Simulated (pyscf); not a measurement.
Optimised with ωB97X-D3(BJ)/def2-SVP in PySCF.

SMILES: O(C)C(C=C)=O
```xyz
12

C      1.8421    -0.7213    -1.0073
C      1.4822     0.2541    -0.1717
C      0.1027     0.8184    -0.2276
O     -0.7659     0.4685    -0.9884
O     -0.0633     1.7849     0.6904
C     -1.3510     2.3922     0.7197
H      1.1218    -1.1075    -1.7356
H      2.8468    -1.1527    -0.9874
H      2.1611     0.6762     0.5743
H     -2.1294     1.6442     0.9339
H     -1.5801     2.8653    -0.2473
H     -1.3170     3.1466     1.5156
```

Question: What is the homolytic dissociation enthalpy (298 K, ωB97M-D3(BJ)/def2-TZVP) of the C–O bond of H₂C=CH–C(=O)–O–CH₃ (SMILES C=CC(=O)OC), to •H₂C–CH=C=O + H₃C–O•?

Answer: C–O to •H₂C–CH=C=O + H₃C–O•: 95.4 kcal/mol. The 7 functionals that were run give +88.0 (r²SCAN) to +98.6 kcal/mol (M06-2X). H₃C–O• is drawn with the spin at the cut bond, •H₂C–CH=C=O with the spin on the far CH₂ carbon; how far the spin spreads was not checked. •H₂C–CH=C=O was run with a linear C=C=O group, as a π radical. This is a different electronic state from the bent acyl radical H₂C=CH–C•=O, which has its spin in the plane at the cut bond, so the value includes the relaxation to the ketene form. H₂C=CH–C(=O)–O–CH₃ lies 12.9 kcal/mol over its isomer H₂C=C(CH₃)–C(=O)–OH (electronic energy, ωB97M-D3(BJ)/def2-TZVP). H₃C–O• lies 7.0 kcal/mol over its isomer •H₂C–OH (electronic energy, ωB97M-D3(BJ)/def2-TZVP). Other isomers of •H₂C–CH=C=O were not searched in full and may lie lower.
